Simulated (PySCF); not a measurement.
# BH2O (SMILES [BH]O): RPA@PBE/STO-6G

What is the energy change on altering one bond length of BH2O at RPA@PBE/STO-6G? The job is set up through a Python script.

Program for the calculation: PySCF 2.14.0.

### Step 1. Starting point

The species is BH2O (4 atoms), typed as a doublet with charge 0. SMILES: `[BH]O`. The coordinates come from a PBE0-D4/def2-TZVP relaxation.

Bond lengths: B1–O2 1.333 Å, B1–H3 1.201 Å, O2–H4 0.961 Å. Angles: B1–O2–H4 114.6°, O2–B1–H3 121.0°.

### Step 2. The energy at RPA@PBE/STO-6G

File start.xyz:

```xyz
4

B     -0.006100    -0.485500     0.388300
O      0.119700     0.544500    -0.448600
H     -1.064200    -1.032400     0.540300
H      1.006100     0.913200    -0.500300
```

File input.py:

```python
from pyscf import gto, dft
from pyscf.gw.urpa import URPA

mol = gto.M(
    atom='start.xyz',
    verbose=3,
    max_memory=1860,
    basis='sto-6g',
    spin=1,
)

mf = dft.UKS(mol, xc='pbe')
mf.grids.level = 5
mf.conv_tol = 1e-10
mf.kernel()
if not mf.converged:
    mf = mf.newton().run(mf.mo_coeff, mf.mo_occ)

rpa = URPA(mf, frozen=2)
rpa.kernel()
e_exx = mf.to_hf().energy_tot(mf.make_rdm1())
etot = e_exx + rpa.e_corr
print(f'total energy: {etot:.8f} hartree')
```

On the command line:

```bash
OMP_NUM_THREADS=1 python input.py
```

Standard output:

```text
WARN: HOMO -0.0799711559959414 >= LUMO -0.0799711559959416

converged SCF energy = -100.688124134326  <S^2> = 0.75254144  2S+1 = 2.0025398

WARN: Even tempered Gaussians are generated as DF auxbasis for  H O B

E(URPA) = -100.438463943721  E_corr = -0.161062822365738  E_hf = -100.277401121356
total energy: -100.43875660 hartree
```

Run time: 2.9 s. Hardware: 1 thread of Arm Neoverse V1, shared host; peak memory 0.17 GiB.

### Step 3. The distorted shape at the same level

File input.py:

```python
from pyscf import gto, dft
from pyscf.gw.urpa import URPA

mol = gto.M(
    atom=[
    ('B', (-0.157060, -1.721503, 1.392582)),
    ('O', (0.119700, 0.544500, -0.448600)),
    ('H', (-1.215160, -2.268403, 1.544582)),
    ('H', (1.006100, 0.913200, -0.500300)),
],
    basis='sto-6g',
    spin=1,
    verbose=3,
    max_memory=1860,
    charge=0,
)

ks = dft.UKS(mol, xc='pbe')
ks.conv_tol = 1e-10
ks.grids.level = 5
ks.kernel()
if not ks.converged:
    ks = ks.newton().run(ks.mo_coeff, ks.mo_occ)

rpa = URPA(ks, frozen=2)
rpa.kernel()
e_exx = ks.to_hf().energy_tot(ks.make_rdm1())
energy = e_exx + rpa.e_corr
print('E(%s) = %.9f' % ('PBE', energy))
```

On the command line:

```bash
OMP_NUM_THREADS=1 python input.py
```

Standard output:

```text
WARN: HOMO -0.15461604261994 >= LUMO -0.154616042619941

WARN: HOMO -0.0591295188394744 >= LUMO -0.0593844480250637

WARN: HOMO -0.0339790517809337 >= LUMO -0.0356969354095541

WARN: HOMO -0.0333432641809268 >= LUMO -0.0387733699571572

WARN: HOMO -0.0446202309905145 >= LUMO -0.0454805265951844

WARN: HOMO -0.0221126703949523 >= LUMO -0.0593281553223644

SCF not converged.
SCF energy = -100.419171265632 after 50 cycles  <S^2> = 1.0507536  2S+1 = 2.2810117
converged SCF energy = -100.419171321113  <S^2> = 1.0503779  2S+1 = 2.2806822

WARN: Even tempered Gaussians are generated as DF auxbasis for  B O H

E(URPA) = -100.207451696994  E_corr = -0.148187259129308  E_hf = -100.059264437865
E(PBE) = -100.207677739
```

Wall time 12 s (1 thread of Arm Neoverse V1, shared host); peak memory 0.34 GiB.

### Step 4. Summary of results

Level: RPA@PBE/STO-6G, 2 core orbitals frozen.

| quantity | value |
| --- | --- |
| first shape: total energy | -100.43876 Eh |
| first shape: dipole moment (PBE Kohn–Sham density) | 1.97 D |
| first shape: HOMO energy (PBE Kohn–Sham orbitals) (highest over α and β) | -0.83 eV |
| first shape: LUMO energy (PBE Kohn–Sham orbitals) (lowest over α and β) | 2.21 eV |
| first shape: RPA correlation energy (valence) | -161.1 mEh |
| first shape: ⟨S²⟩ | 0.753 |
| distorted shape: total energy | -100.20768 Eh |
| distorted shape: dipole moment (PBE Kohn–Sham density) | 0.78 D |
| distorted shape: HOMO energy (PBE Kohn–Sham orbitals) (highest over α and β) | -1.17 eV |
| distorted shape: LUMO energy (PBE Kohn–Sham orbitals) (lowest over α and β) | -0.51 eV |
| distorted shape: RPA correlation energy (valence) | -148.2 mEh |
| distorted shape: ⟨S²⟩ | 1.050 |
| energy change with the B1–O2 bond stretched from 1.333 to 2.933 Å | 6.288 eV |

What this shows: With the B1–O2 bond stretched from 1.333 to 2.933 Å the energy rises by 6.29 eV (607 kJ/mol). The first shape isn't relaxed at this level, so the change isn't measured from a minimum. ⟨S²⟩ (distorted shape) is 1.05 where a pure doublet has 0.75: the reference is spin-contaminated. Mulliken charges (distorted shape) of the mean-field density run from -0.22 on O2 to +0.17 on H4; they depend strongly on the basis.
